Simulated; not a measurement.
A nudged elastic band was laid between two geometries of AlH3O2 (6 atoms, charge 0, multiplicity 1).

All numbers below come from RKS BLYP-D4/def2-SVP.

```yaml
movable_images: 7
climbing_image: yes
spring: 5.0 eV/Å²
optimiser: quadratic models (default)
start_path: through a guess of the saddle point
force_threshold: 0.05 eV/Å
iteration_limit: 60
end_points: relaxed
```

Initial state:

```xyz
6
Properties=species:S:1:pos:R:3
Al 0.251 -0.293 0.289
H 0.056 -0.250 1.865
O 1.792 -0.336 -0.462
H 2.630 -0.335 0.028
O -1.062 -0.303 -0.816
H -1.994 -0.282 -0.547
```

Final state:

```xyz
6
Properties=species:S:1:pos:R:3
Al -0.389 1.007 0.382
H 1.712 -0.629 1.325
O 1.510 -0.190 0.472
H 0.987 -0.850 -0.070
O -0.686 -0.468 -0.599
H -1.460 -0.668 -1.154
```

Question: Which bonds break or form, and what moves?

Answer: Bonds broken: Al1–H2, Al1–O3. Bonds formed: H2–O3.

Question: Give the energies along the band, and the barrier.

Answer: The run converged. The highest image is number 4 of 0 to 8, 60.6 kcal/mol above the first end and 29.5 kcal/mol above the last; the last end lies 31.0 kcal/mol above the first. A vibrational analysis at the climbing image gives one clearly imaginary mode, 1257i cm⁻¹: a first-order saddle point. The orbitals stay closed-shell, which can raise the energy where a bond breaks towards radicals; this wasn't checked here.

```json
{"image": "0", "path coordinate (Å)": "0.00", "energy (kcal/mol)": "0.0", "Al1–H2 (Å)": "1.59", "Al1–O3 (Å)": "1.72", "H2–O3 (Å)": "2.91"}
{"image": "1", "path coordinate (Å)": "0.56", "energy (kcal/mol)": "2.3", "Al1–H2 (Å)": "1.59", "Al1–O3 (Å)": "1.71", "H2–O3 (Å)": "2.86"}
{"image": "2", "path coordinate (Å)": "1.13", "energy (kcal/mol)": "9.9", "Al1–H2 (Å)": "1.57", "Al1–O3 (Å)": "1.71", "H2–O3 (Å)": "2.53"}
{"image": "3", "path coordinate (Å)": "1.69", "energy (kcal/mol)": "36.7", "Al1–H2 (Å)": "1.60", "Al1–O3 (Å)": "1.74", "H2–O3 (Å)": "1.98"}
{"image": "4", "path coordinate (Å)": "2.26", "energy (kcal/mol)": "60.6", "Al1–H2 (Å)": "1.74", "Al1–O3 (Å)": "1.87", "H2–O3 (Å)": "1.39"}
{"image": "5", "path coordinate (Å)": "2.80", "energy (kcal/mol)": "40.2", "Al1–H2 (Å)": "2.19", "Al1–O3 (Å)": "2.10", "H2–O3 (Å)": "1.00"}
{"image": "6", "path coordinate (Å)": "3.33", "energy (kcal/mol)": "34.5", "Al1–H2 (Å)": "2.61", "Al1–O3 (Å)": "2.19", "H2–O3 (Å)": "0.98"}
{"image": "7", "path coordinate (Å)": "3.87", "energy (kcal/mol)": "32.3", "Al1–H2 (Å)": "2.77", "Al1–O3 (Å)": "2.21", "H2–O3 (Å)": "0.98"}
{"image": "8", "path coordinate (Å)": "4.41", "energy (kcal/mol)": "31.0", "Al1–H2 (Å)": "2.82", "Al1–O3 (Å)": "2.25", "H2–O3 (Å)": "0.98"}
```

Question: What is the geometry of the highest image?

Answer: 
```xyz
6
Properties=species:S:1:pos:R:3
Al -0.195 0.100 0.536
H 1.192 -0.173 1.558
O 1.645 -0.025 0.252
H 2.128 -0.773 -0.180
O -1.065 -0.429 -0.863
H -2.031 -0.499 -0.948
```

Question: What are the harmonic wavenumbers there?

Answer: 1257i, 179, 243, 310, 386, 487, 597, 774, 839, 1486, 3482, 3758 cm⁻¹.

Run time: 2.1 min on 1 thread of Intel(R) Xeon(R) Platinum 8259CL CPU @ 2.50GHz (Skylake/Cascade Lake), on a shared host, peak memory 0.13 GiB.
